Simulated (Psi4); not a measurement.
**SiH2 (SMILES [SiH2]): B3LYP/aug-cc-pVDZ (sweep point 5)**

What is the vertical ionisation energy of SiH2 at B3LYP/aug-cc-pVDZ (sweep point 5)? 

The results are computed with Psi4 1.11.

4 further runs of the same task are left out: 4 set aside as unsound or not needed.

**1. The structure to begin with**

SiH2 has 3 atoms, charge 0, and is taken as a singlet. SMILES: `[SiH2]`. The shape is that of a PBE0-D4/def2-TZVP optimisation.

Bond lengths: Si1–H2 1.525 Å, Si1–H3 1.525 Å. Angles: H2–Si1–H3 91.2°.

**2. The energy at B3LYP/aug-cc-pVDZ (sweep point 5)**

h2si.py reads:

```python
import psi4

psi4.set_memory('1600 MB')
psi4.set_num_threads(1)
psi4.core.set_output_file('psi4.out', False)

geom = psi4.geometry("""
Si    -0.491200     0.468600    -0.213600
H      0.840300     0.578600     0.522500
H     -0.349100    -1.047200    -0.308900
units angstrom
symmetry c1
""")

psi4.set_options(dict(puream=True, scf_type='pk', dft_radial_points=75, dft_spherical_points=302))

e_tot = psi4.energy("b3lyp/aug-cc-pVDZ")
print(f'total energy {e_tot:.8f} hartree = {e_tot * 27.211386:.5f} eV')
```

Launch:

```sh
python h2si.py
```

psi4.out:

```text
[...]
  Running in c1 symmetry.
[...]
  Nuclear repulsion =    9.956246036569164
[...]
  Multiplicity = 1
[...]
  Nalpha       = 8
  Nbeta        = 8
[...]
    Number of basis functions: 45
[...]
   @RKS iter   1:  -290.60538094958395   -3.64586e-01   3.69901e-03 ADIIS/DIIS
[...]
   @RKS iter   6:  -290.63161477825344   -6.51257e-08   2.31206e-07 DIIS
[...]
    Orbital Energies [Eh]
    ---------------------
    Doubly Occupied:
       1A    -66.166488     2A     -5.307722     3A     -3.672247
       4A     -3.663419     5A     -3.660735     6A     -0.512181
       7A     -0.330239     8A     -0.246673
[...]
  @RKS Final Energy:  -290.63161477825344
   => Energetics <=
    Nuclear Repulsion Energy =              9.9562460365691638
    One-Electron Energy =                -421.6561222798418953
    Two-Electron Energy =                 138.4604350505253194
    DFT Exchange-Correlation Energy =     -17.3921735855060327
    Empirical Dispersion Energy =           0.0000000000000000
    VV10 Nonlocal Energy =                  0.0000000000000000
    Total Energy =                       -290.6316147782534927
[...]
 Multipole Moments:
 ------------------------------------------------------------------------------------
     Multipole            Electronic (a.u.)      Nuclear  (a.u.)        Total (a.u.)
 ------------------------------------------------------------------------------------
 L = 1.  Multiply by 2.5417464519 to convert [e a0] to [Debye]
 Dipole X            :         -1.3631489            1.3986185            0.0354695
 Dipole Y            :          1.2031444           -1.2344223           -0.0312778
 Dipole Z            :          0.0000000            0.0000000            0.0000000
 Magnitude           :                                                    0.0472905
[...]
```

Standard output:

```text
total energy -290.63161478 hartree = -7908.48905 eV
```

Wall time 3.9 s (1 thread of AMD EPYC 7R43 (Zen 3), shared host); peak memory 0.37 GiB.

**3. The doublet cation at the same level**

run.py reads:

```python
import psi4

psi4.set_memory(1600000000)
psi4.set_num_threads(1)
psi4.core.set_output_file('run.log', False)

mol = psi4.geometry("""
1 2
Si    -0.491200     0.468600    -0.213600
H      0.840300     0.578600     0.522500
H     -0.349100    -1.047200    -0.308900
symmetry c1
""")

psi4.set_options({
    'basis': 'aug-cc-pVDZ',
    'reference': 'uks',
    'puream': True,
    'scf_type': 'pk',
    'dft_radial_points': 75,
    'dft_spherical_points': 302,
    'maxiter': 100,
})

E = psi4.energy("b3lyp", molecule=mol)
print(f'total energy {E:.8f} hartree = {E * 27.211386:.5f} eV')
```

Launch:

```sh
python run.py
```

run.log:

```text
[...]
  Running in c1 symmetry.
[...]
  Nuclear repulsion =    9.956246036569164
[...]
  Multiplicity = 2
[...]
  Nalpha       = 8
  Nbeta        = 7
[...]
    Number of basis functions: 45
[...]
   @UKS iter   1:  -290.26402677133677   -2.32319e-02   2.93034e-03 ADIIS/DIIS
[...]
   @UKS iter   7:  -290.28332575174784   -7.80498e-08   3.70758e-07 DIIS
[...]
   @S^2 Observed:                7.530224500E-01
[...]
    Orbital Energies [Eh]
    ---------------------
    Alpha Occupied:
       1A    -66.519253     2A     -5.654190     3A     -4.018012
       4A     -4.013148     5A     -4.006987     6A     -0.816237
       7A     -0.617399     8A     -0.573344
    Alpha Virtual:
       9A     -0.400745    10A     -0.244202    11A     -0.189258
      12A     -0.141073    13A     -0.123414    14A     -0.114448
      15A     -0.110514    16A     -0.109553    17A     -0.106462
      18A     -0.098206    19A     -0.047207    20A     -0.041765
      21A      0.036140    22A      0.059423    23A      0.075987
      24A      0.089468    25A      0.130400    26A      0.143932
[...]
  @UKS Final Energy:  -290.28332575174784
   => Energetics <=
    Nuclear Repulsion Energy =              9.9562460365691638
    One-Electron Energy =                -416.4475267496348465
    Two-Electron Energy =                 133.3780282544799149
    DFT Exchange-Correlation Energy =     -17.1700732931620621
    Empirical Dispersion Energy =           0.0000000000000000
    VV10 Nonlocal Energy =                  0.0000000000000000
    Total Energy =                       -290.2833257517478387
[...]
 Multipole Moments:
 ------------------------------------------------------------------------------------
     Multipole            Electronic (a.u.)      Nuclear  (a.u.)        Total (a.u.)
 ------------------------------------------------------------------------------------
 L = 1.  Multiply by 2.5417464519 to convert [e a0] to [Debye]
 Dipole X            :         -1.4522489            1.3986185           -0.0536305
 Dipole Y            :          1.2817575           -1.2344223            0.0473352
 Dipole Z            :         -0.0000000            0.0000000           -0.0000000
 Magnitude           :                                                    0.0715322
[...]
```

On the terminal:

```text
total energy -290.28332575 hartree = -7899.01163 eV
```

Wall time 4.8 s (1 thread of AMD EPYC 7R43 (Zen 3), shared host); peak memory 0.37 GiB.

**4. What came out**

At B3LYP/aug-cc-pVDZ (sweep point 5):

| quantity | value |
| --- | --- |
| singlet SiH2: total energy | -290.63161 Eh |
| singlet SiH2: dipole moment | 0.12 D |
| singlet SiH2: HOMO energy | -6.71 eV |
| singlet SiH2: LUMO energy | -3.36 eV |
| singlet SiH2: HOMO–LUMO gap | 3.35 eV |
| doublet cation: total energy | -290.28333 Eh |
| doublet cation: HOMO energy (highest over α and β) | -15.60 eV |
| doublet cation: LUMO energy (lowest over α and β) | -12.24 eV |
| doublet cation: ⟨S²⟩ | 0.753 |
| vertical ionisation energy (to the doublet cation) | 9.477 eV |

In words: The vertical ionisation energy comes to 9.48 eV (914 kJ/mol). The negative HOMO energy of the first species, 6.71 eV, lies 2.77 eV below that difference.
